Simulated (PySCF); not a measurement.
Gas-phase reaction: 4 H3SiN(CH3)2 ⇌ Si(NH2)4 + 2 C4H8 (1-butene) + 3 SiH2 + 3 H2

Method: PySCF energies plus ideal-gas RRHO corrections (1 bar). † marks an energy on the PBE0/def2-TZVP geometry and frequencies. MP2 and CCSD(T) freeze the core. All species are closed-shell singlets. B3LYP is the form with VWN-RPA correlation. Si(NH2)4: computed as isolated molecules; such fragments, hydroxides, amides, oligomers or adducts are transient or little studied in the gas. MP2 isn't extrapolated to the basis-set limit. CCSD(T) isn't extrapolated to the basis-set limit.

MP2/def2-TZVPP† gives ΔH°(298 K) = 579 kJ.

Problem. What do PBE0/def2-SVP†, B3LYP/def2-TZVP†, CCSD(T)/def2-SVP† give?

Solution. PBE0/def2-SVP†: 685 kJ; B3LYP/def2-TZVP†: 516 kJ; CCSD(T)/def2-SVP†: 602 kJ. For scale, ΔH°(298 K) is 579 kJ at this level, 549 kJ at ωB97M-V/def2-TZVP†, and runs from 455 to 1117 kJ over the 18 levels computed.
